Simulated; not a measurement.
Input file for the program: R-revPBE/def2-TZVPPD on CH4 (SMILES C) with ghost functions. Files ending in .json are basis or fitting sets from the Basis Set Exchange.

Input:
```yaml
crystal:
  periodic: [false, false, false]
  atoms:
    - {symbol: C, position_ang: [-0.06824196, 0.02252586, 0.09792465]}
    - {symbol: H, position_ang: [0.13407611, -0.23224213, -0.94107395]}
    - {symbol: H, position_ang: [0.63390243, -0.50677111, 0.74136427]}
    - {symbol: H, position_ang: [0.04871745, 1.09984186, 0.22239125]}
    - {symbol: H, position_ang: [-1.09088199, -0.27278662, 0.33653979]}
basis:
  gaussian:
    orbitals: def2-TZVPPD.json
    ghost_atoms:
      - {symbol: O, position_ang: [1.12178895, -0.67055035, 3.58050977]}
      - {symbol: C, position_ang: [0.30283116, 0.05750317, 4.06433747]}
      - {symbol: O, position_ang: [-0.61750421, 0.75422688, 3.38031927]}
      - {symbol: H, position_ang: [0.19275095, 0.25478143, 5.13838101]}
      - {symbol: H, position_ang: [-0.49924853, 0.56296253, 2.43373375]}
hamiltonian:
  xc: {name: revPBE}
scf: {lower_state_search: off}
```

The log:

```
WARN dft: RAYON_NUM_THREADS=1 ignored (pool sized by the plan → 1); use --threads N
Functional definition: revPBE
these checks for a lower state are left out or cut short: stability, starts, cluster_reference, orbital_swaps, neighbouring_geometries, increment
integrals: 0.13 GiB planned
1034 factors; their error is unknown
mean field: 1.16 GiB planned
mean field evaluation 1: about -1095.5360 eV, gradient 5.6e1 eV
mean field evaluation 2: about -1087.7930 eV, gradient 7.1e1 eV
mean field evaluation 4: about -1102.5946 eV, gradient 2.2e-1 eV
mean field evaluation 8: about -1102.5778 eV, gradient 4.4e-1 eV
mean field evaluation 16: about -1102.5780 eV, gradient 3.1e-6 eV
mean field -1102.57799369 eV, -40.5189939140 hartree, gradient 3.1e-6 eV, S^2 0.000000; 0 other end points of the search recorded, 0 dependent functions left out
reference -1102.57803765 eV, -40.5189955293 hartree; 5, 5 occupied and 251, 251 virtual orbitals, 1034 factors
Total energy: -1102.57803765 eV, -40.5189955293 hartree
Checks for a lower state left out: stability, starts, cluster_reference, orbital_swaps, neighbouring_geometries, increment
```

The calculation finished and met its thresholds.

Cost: roughly 2.1 core-seconds.
